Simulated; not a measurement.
Input (B3LYP-D3(BJ)/def2-TZVP):

Input:
```yaml
crystal:
  periodic: [false, false, false]
  atoms:
    - {symbol: C, position_ang: [1.27659452, -0.02760110, 0.09410419]}
    - {symbol: C, position_ang: [0.00218561, -0.01387330, -0.35644002]}
    - {symbol: C, position_ang: [-1.27763778, 0.03422327, 0.07603588]}
    - {symbol: H, position_ang: [2.12482728, -0.07439412, -0.57723991]}
    - {symbol: H, position_ang: [1.49660155, 0.00840905, 1.16178151]}
    - {symbol: H, position_ang: [-2.11756425, 0.02829160, -0.60725004]}
    - {symbol: H, position_ang: [-1.51071869, 0.08120027, 1.14050812]}
basis:
  gaussian:
    orbitals: def2-TZVP
hamiltonian:
  xc: b3lyp
  dispersion: d3bj
magnetization: {spin_polarized: true, initial_magnetization: 2}
phonons: {temperatures: {t_min: 298.15, t_max: 298.15, t_step: 100}}
```

Output:

```
WARN dft: RAYON_NUM_THREADS=1 ignored (pool sized by the plan → 1); use --threads N
Functional definition: B3LYP
integrals: 0.03 GiB planned
716 factors; their error is unknown
mean field: 0.39 GiB planned
mean field evaluation 1: about -3167.5649 eV, gradient 3.5e1 eV
mean field evaluation 2: about -3166.6434 eV, gradient 3.6e1 eV
mean field evaluation 4: about -3173.6182 eV, gradient 2.6e0 eV
mean field evaluation 8: about -3173.6518 eV, gradient 9.2e-2 eV
mean field evaluation 16: about -3173.6441 eV, gradient 3.1e-4 eV
mean field -3173.64406695 eV, -116.6292682873 hartree, gradient 1.6e-5 eV, S^2 2.014731; 0 other end points of the search recorded, 0 dependent functions left out
the calculation of the forces begins
reference -3173.64429696 eV, -116.6292767401 hartree; 12, 10 occupied and 105, 107 virtual orbitals, 716 factors
these checks for a lower state are left out or cut short: stability, starts, cluster_reference, orbital_swaps, neighbouring_geometries, increment
integrals: 0.03 GiB planned
716 factors; their error is unknown
mean field: 0.39 GiB planned
mean field -3173.64389667 eV, -116.6292620295 hartree, gradient 2.2e-6 eV, S^2 2.014742; 0 other end points of the search recorded, 0 dependent functions left out
the calculation of the forces begins
reference -3173.64412658 eV, -116.6292704785 hartree; 12, 10 occupied and 105, 107 virtual orbitals, 716 factors
these checks for a lower state are left out or cut short: stability, starts, cluster_reference, orbital_swaps, neighbouring_geometries, increment
integrals: 0.03 GiB planned
716 factors; their error is unknown
mean field: 0.39 GiB planned
mean field evaluation 32: about -3173.6439 eV, gradient 3.4e-3 eV
mean field -3173.64390063 eV, -116.6292621752 hartree, gradient 2.2e-6 eV, S^2 2.014720; 0 other end points of the search recorded, 0 dependent functions left out
the calculation of the forces begins
reference -3173.64413075 eV, -116.6292706319 hartree; 12, 10 occupied and 105, 107 virtual orbitals, 716 factors
these checks for a lower state are left out or cut short: stability, starts, cluster_reference, orbital_swaps, neighbouring_geometries, increment
integrals: 0.03 GiB planned
716 factors; their error is unknown
mean field: 0.39 GiB planned
mean field -3173.64397910 eV, -116.6292650588 hartree, gradient 2.3e-6 eV, S^2 2.014779; 0 other end points of the search recorded, 0 dependent functions left out
the calculation of the forces begins
reference -3173.64420905 eV, -116.6292735093 hartree; 12, 10 occupied and 105, 107 virtual orbitals, 716 factors
these checks for a lower state are left out or cut short: stability, starts, cluster_reference, orbital_swaps, neighbouring_geometries, increment
integrals: 0.03 GiB planned
716 factors; their error is unknown
mean field: 0.39 GiB planned
mean field -3173.64393375 eV, -116.6292633921 hartree, gradient 2.3e-6 eV, S^2 2.014682; 0 other end points of the search recorded, 0 dependent functions left out
the calculation of the forces begins
reference -3173.64416382 eV, -116.6292718473 hartree; 12, 10 occupied and 105, 107 virtual orbitals, 716 factors
these checks for a lower state are left out or cut short: stability, starts, cluster_reference, orbital_swaps, neighbouring_geometries, increment
integrals: 0.03 GiB planned
716 factors; their error is unknown
mean field: 0.39 GiB planned
mean field -3173.64397688 eV, -116.6292649770 hartree, gradient 2.7e-6 eV, S^2 2.014749; 0 other end points of the search recorded, 0 dependent functions left out
the calculation of the forces begins
reference -3173.64420683 eV, -116.6292734277 hartree; 12, 10 occupied and 105, 107 virtual orbitals, 716 factors
these checks for a lower state are left out or cut short: stability, starts, cluster_reference, orbital_swaps, neighbouring_geometries, increment
integrals: 0.03 GiB planned
716 factors; their error is unknown
mean field: 0.39 GiB planned
mean field -3173.64397319 eV, -116.6292648418 hartree, gradient 2.6e-6 eV, S^2 2.014710; 0 other end points of the search recorded, 0 dependent functions left out
the calculation of the forces begins
reference -3173.64420327 eV, -116.6292732968 hartree; 12, 10 occupied and 105, 107 virtual orbitals, 716 factors
these checks for a lower state are left out or cut short: stability, starts, cluster_reference, orbital_swaps, neighbouring_geometries, increment
integrals: 0.03 GiB planned
716 factors; their error is unknown
mean field: 0.39 GiB planned
mean field evaluation 64: about -3173.6494 eV, gradient 2.8e-1 eV
mean field -3173.64401186 eV, -116.6292662628 hartree, gradient 2.1e-6 eV, S^2 2.014732; 0 other end points of the search recorded, 0 dependent functions left out
the calculation of the forces begins
reference -3173.64424186 eV, -116.6292747149 hartree; 12, 10 occupied and 105, 107 virtual orbitals, 716 factors
these checks for a lower state are left out or cut short: stability, starts, cluster_reference, orbital_swaps, neighbouring_geometries, increment
integrals: 0.03 GiB planned
716 factors; their error is unknown
mean field: 0.39 GiB planned
mean field -3173.64402001 eV, -116.6292665620 hartree, gradient 2.1e-6 eV, S^2 2.014730; 0 other end points of the search recorded, 0 dependent functions left out
the calculation of the forces begins
reference -3173.64425004 eV, -116.6292750156 hartree; 12, 10 occupied and 105, 107 virtual orbitals, 716 factors
these checks for a lower state are left out or cut short: stability, starts, cluster_reference, orbital_swaps, neighbouring_geometries, increment
integrals: 0.03 GiB planned
716 factors; their error is unknown
mean field: 0.39 GiB planned
mean field -3173.64404100 eV, -116.6292673336 hartree, gradient 2.1e-6 eV, S^2 2.014734; 0 other end points of the search recorded, 0 dependent functions left out
the calculation of the forces begins
reference -3173.64427106 eV, -116.6292757883 hartree; 12, 10 occupied and 105, 107 virtual orbitals, 716 factors
these checks for a lower state are left out or cut short: stability, starts, cluster_reference, orbital_swaps, neighbouring_geometries, increment
integrals: 0.03 GiB planned
716 factors; their error is unknown
mean field: 0.39 GiB planned
mean field -3173.64401606 eV, -116.6292664172 hartree, gradient 2.1e-6 eV, S^2 2.014728; 0 other end points of the search recorded, 0 dependent functions left out
the calculation of the forces begins
reference -3173.64424603 eV, -116.6292748682 hartree; 12, 10 occupied and 105, 107 virtual orbitals, 716 factors
these checks for a lower state are left out or cut short: stability, starts, cluster_reference, orbital_swaps, neighbouring_geometries, increment
integrals: 0.03 GiB planned
716 factors; their error is unknown
mean field: 0.39 GiB planned
mean field evaluation 96: about -3173.6437 eV, gradient 2.8e-1 eV
mean field -3173.64397640 eV, -116.6292649595 hartree, gradient 2.2e-6 eV, S^2 2.014736; 0 other end points of the search recorded, 0 dependent functions left out
the calculation of the forces begins
reference -3173.64420648 eV, -116.6292734150 hartree; 12, 10 occupied and 105, 107 virtual orbitals, 716 factors
these checks for a lower state are left out or cut short: stability, starts, cluster_reference, orbital_swaps, neighbouring_geometries, increment
integrals: 0.03 GiB planned
716 factors; their error is unknown
mean field: 0.39 GiB planned
mean field -3173.64396087 eV, -116.6292643889 hartree, gradient 2.2e-6 eV, S^2 2.014726; 0 other end points of the search recorded, 0 dependent functions left out
the calculation of the forces begins
reference -3173.64419081 eV, -116.6292728390 hartree; 12, 10 occupied and 105, 107 virtual orbitals, 716 factors
these checks for a lower state are left out or cut short: stability, starts, cluster_reference, orbital_swaps, neighbouring_geometries, increment
integrals: 0.03 GiB planned
716 factors; their error is unknown
mean field: 0.39 GiB planned
mean field -3173.64406930 eV, -116.6292683737 hartree, gradient 2.1e-6 eV, S^2 2.014731; 0 other end points of the search recorded, 0 dependent functions left out
the calculation of the forces begins
reference -3173.64429933 eV, -116.6292768271 hartree; 12, 10 occupied and 105, 107 virtual orbitals, 716 factors
these checks for a lower state are left out or cut short: stability, starts, cluster_reference, orbital_swaps, neighbouring_geometries, increment
integrals: 0.03 GiB planned
716 factors; their error is unknown
mean field: 0.39 GiB planned
mean field -3173.64404215 eV, -116.6292673759 hartree, gradient 2.1e-6 eV, S^2 2.014730; 0 other end points of the search recorded, 0 dependent functions left out
the calculation of the forces begins
reference -3173.64427215 eV, -116.6292758282 hartree; 12, 10 occupied and 105, 107 virtual orbitals, 716 factors
Total energy: -3173.80758254 eV, -116.6352773745 hartree
Atom 0 at     1.276595    -0.027601     0.094104 Å, force    -0.000922     0.000017    -0.000142 eV/Å
Atom 1 at     0.002186    -0.013873    -0.356440 Å, force    -0.000004     0.000024     0.000606 eV/Å
Atom 2 at    -1.277638     0.034223     0.076036 Å, force     0.000924    -0.000028    -0.000129 eV/Å
Atom 3 at     2.124827    -0.074394    -0.577240 Å, force     0.000499    -0.000022    -0.000244 eV/Å
Atom 4 at     1.496602     0.008409     1.161782 Å, force    -0.000230     0.000009     0.000079 eV/Å
Atom 5 at    -2.117564     0.028292    -0.607250 Å, force    -0.000496     0.000002    -0.000251 eV/Å
Atom 6 at    -1.510719     0.081200     1.140508 Å, force     0.000229    -0.000002     0.000082 eV/Å
Dipole moment:    -0.000796     0.005053     0.129813 e Å
Vibrations: 307.58 443.68 747.05 771.65 772.19 906.15 1022.05 1145.12 1398.72 1463.76 1476.84 3058.39 3067.01 3186.47 3187.32 cm⁻¹, zero-point energy 1.422966 eV
```
